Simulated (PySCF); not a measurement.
Donors bound to B(F)3. Gas-phase values, no solvent. One relaxed conformer stands for each flexible species; it need not be the lowest. Strings in code marks are SMILES.

Computed with PySCF with PBE-D3(BJ)/def2-TZVP // PBE-D3(BJ)/def2-SVP. Delta-SCF ions had no search for a lower state. Excitations are Tamm–Dancoff values on a coarser integration grid. The basis has no diffuse functions, so Rydberg states are missing or too high.

```tsv
species	S1 oscillator strength	vertical ionisation energy (Delta-SCF) (eV)	S1–T1 gap (TDA) (eV)	S1 excitation (TDA) (eV)
adduct with H2O ([B(F)3(H2O)])	0.000	–	0.04	7.55
adduct with N(CH3)3 ([B(F)3(N(CH3)3)])	0.022	10.78	___	___
free base N(CH3)3 (`CN(C)C`)	0.043	8.16	0.18	5.19
adduct with O(CH3)2	0.026	–	0.31	___
```

**Question.** Some entries are withheld; supply them.

**Answer.** 
- adduct with N(CH3)3 ([B(F)3(N(CH3)3)]), S1–T1 gap (TDA) (eV): 0.17
- adduct with N(CH3)3 ([B(F)3(N(CH3)3)]), S1 excitation (TDA) (eV): 7.67
- adduct with O(CH3)2, S1 excitation (TDA) (eV): 7.78
